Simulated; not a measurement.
Antifluorite Na₂Se was calculated with LDA+SOC (plane waves, PAW).

Settings: plane-wave cutoff 520 eV, 8×8×8 k mesh, Fermi–Dirac smearing 0.01 eV, PAW data made under PBE.

Cell (measured lattice):

Na$_{2}$Se has the cubic space group Fm-3m (No. 225), the anti-fluorite structure, Pearson symbol cF12. Lattice parameters: a = b = c = 6.823 Å, α = β = γ = 90.00°. Na on 8c is coordinated by 4 Se at 2.955 Å (tetrahedral). Se on 4a has 8 Na at 2.955 Å (cubic). (Neighbours: up to the widest gap in distance over summed covalent radii, below 1.35, at either atom; cation-cation and far metal-metal contacts left out.)
(The calculation used a cell of 3 atoms; values per cell refer to that cell.)

Q: What does this level give for the band gap?

A: 
- band gap: 1.70 eV (direct)

Note: cell and atoms aren't relaxed at this level (pressure -1.9 GPa).

Computed values are for the static lattice.
